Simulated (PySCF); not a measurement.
Donors bound to Al(Cl)3. All species are isolated molecules in the gas phase. One relaxed conformer stands for each flexible species; it need not be the lowest. Strings in code marks are SMILES. All members: neutral, multiplicity 1. Level: TPSSh-D3(BJ)/def2-TZVP // PBE0-D3(BJ)/def2-SVP (PySCF), beside PBE-D3(BJ)/def2-TZVP // PBE0-D3(BJ)/def2-SVP (PySCF) at the same geometries.  Orbital energies are measured against the vacuum level.

```
species               LUMO, PBE (eV)  LUMO, TPSSh-D3(BJ) (eV)
--------------------  --------------  -----------------------
[Al(Cl)3(pyridine)]            -3.47                    -2.99
[Al(Cl)3(CH3CN)]               -2.55                 withheld
`[Cl][Al]([Cl])[Cl]`           -2.19                    -1.64
[Al(Cl)3(H2O)]                 -1.71                    -1.12
[Al(Cl)3(CH3OH)]               -1.33                    -0.72
[Al(Cl)3(O(CH3)2)]             -0.74                    -0.08
```

Question: Fit y = a + b·x, y being the LUMO at the first level, to the 5 complete rows by least squares, with x = the PBE value in eV. Give a, b and the rms residual, and predict the withheld value.

Answer: Means of the 5 rows: x̄ = -1.888, ȳ = -1.31 eV. Σ(x − x̄)² = 4.2549 and Σ(x − x̄)(y − ȳ) = 4.5325, so b = 1.065 and a = ȳ − b·x̄ = 0.701 eV. The rms residual is 0.006 eV. At x = -2.55 the line gives -2.01 eV. The run for [Al(Cl)3(CH3CN)] gave -2.01 eV, so the line is off by 0.00 eV, within twice the rms residual.

Codes: PySCF.
